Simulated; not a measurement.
in.yaml

```yaml
crystal:
  periodic: [false, false, false]
  atoms:
    - {symbol: Si, position_ang: [-0.002716, 0.000000, 0.492711]}
    - {symbol: C, position_ang: [0.023717, -0.000001, -1.396758]}
    - {symbol: H, position_ang: [0.630455, -1.216386, 1.069825]}
    - {symbol: H, position_ang: [0.630650, 1.216284, 1.069826]}
    - {symbol: H, position_ang: [-1.468051, 0.000117, 0.775218]}
basis:
  gaussian: {orbitals: cc-pVDZ}
total_charge: 1
magnetization: {spin_polarized: false}
correlation: {method: ccsdt_q_b, electrons: outside_noble_gas}
scf: {lower_state_search: light}
```

```sh
$ dft run in.yaml --threads 1 --pin off --events-out ev --progress --plain --max-ram 2393MiB
```

Q: Roughly how long does this take on 1 thread of Arm Neoverse V1, shared host, and how much host memory?

A: 9 s wall and 0.22 GiB.

```
893 factors; integrals over basis functions are off by at most 2.2e-7 eV
mean field evaluation 1: about -8924.4280 eV, gradient 1.5e1 eV
mean field evaluation 2: about -8924.4298 eV, gradient 1.5e1 eV
mean field evaluation 4: about -8925.7769 eV, gradient 2.3e0 eV
mean field evaluation 8: about -8925.8280 eV, gradient 2.2e-4 eV
mean field evaluation 16: about -8925.8268 eV, gradient 9.6e-2 eV
mean field -8925.82804297 eV, -328.0181304355 hartree, gradient 2.0e-6 eV, S^2 0.000000; 0 other end points of the search recorded, 0 dependent functions left out; unrestricted orbitals would lower it
mean field evaluation 32: about -8926.4053 eV, gradient 3.0e-2 eV
6 core orbitals not correlated: weight in the atoms' cores, before any rotation towards them, 1.000 or more for the frozen orbitals, at most 0.000 for the correlated occupied ones
reference -8925.82804297 eV, -328.0181304355 hartree; 5, 5 occupied and 36, 36 virtual orbitals, 893 factors
second order -4.56299534 eV of doubles, -0.00000000 eV of singles
cycle   1  -5.48514646 eV  change   -9.2e-1 eV  update   1.1e-1
cycle   2  -5.94292473 eV  change   -4.6e-1 eV  update   5.7e-2
cycle   3  -6.25350515 eV  change   -3.1e-1 eV  update   4.9e-2
cycle   4  -6.29771851 eV  change   -4.4e-2 eV  update   2.1e-2
cycle   5  -6.30089226 eV  change   -3.2e-3 eV  update   1.6e-2
cycle   6  -6.31113257 eV  change   -1.0e-2 eV  update   8.9e-3
cycle   7  -6.31406119 eV  change   -2.9e-3 eV  update   4.6e-3
cycle   8  -6.31257023 eV  change    1.5e-3 eV  update   1.5e-3
cycle   9  -6.31441798 eV  change   -1.8e-3 eV  update   1.1e-3
cycle  10  -6.31451443 eV  change   -9.6e-5 eV  update   1.1e-3
cycle  11  -6.31403149 eV  change    4.8e-4 eV  update   3.7e-4
cycle  12  -6.31390944 eV  change    1.2e-4 eV  update   2.0e-4
cycle  13  -6.31400446 eV  change   -9.5e-5 eV  update   1.0e-4
cycle  14  -6.31409197 eV  change   -8.8e-5 eV  update   6.9e-5
cycle  15  -6.31422466 eV  change   -1.3e-4 eV  update   4.7e-5
cycle  16  -6.31423747 eV  change   -1.3e-5 eV  update   3.1e-5
cycle  17  -6.31420610 eV  change    3.1e-5 eV  update   2.3e-5
cycle  18  -6.31417594 eV  change    3.0e-5 eV  update   1.5e-5
cycle  19  -6.31417122 eV  change    4.7e-6 eV  update   8.7e-6
cycle  20  -6.31416540 eV  change    5.8e-6 eV  update   8.2e-6
cycle  21  -6.31417148 eV  change   -6.1e-6 eV  update   3.8e-6
cycle  22  -6.31417560 eV  change   -4.1e-6 eV  update   2.0e-6
cycle  23  -6.31417848 eV  change   -2.9e-6 eV  update   1.4e-6
cycle  24  -6.31417862 eV  change   -1.4e-7 eV  update   9.6e-7
perturbative correction -0.01314473 eV, -0.0004830598 hartree
Total energy: -8932.15536632 eV, -328.2506552798 hartree
```
